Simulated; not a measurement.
Zinc-blende AlAs, treated with r²SCAN (PAW).

Settings: plane-wave cutoff 560 eV, 10×10×10 k mesh, Fermi–Dirac smearing 0.01 eV, scalar-relativistic PAW data made under PBE.

The cell has the measured lattice: a = b = c = 5.661 Å, α = β = γ = 90.00°.

### Question
Estimate the band gap, smallest direct gap on the k points sampled and width of the whole s-p valence band that the calculation returns.

### Answer

band gap: 1.80 eV (indirect)
smallest direct gap on the k points sampled: 2.71 eV
width of the whole s-p valence band: 12.32 eV

Note: cell and atoms aren't relaxed at this level (pressure 0.7 GPa).

Spin–orbit coupling is not included.

The computed numbers hold no vibrational or temperature effects.

Cost on a shared machine: around 14 core-seconds (rough).
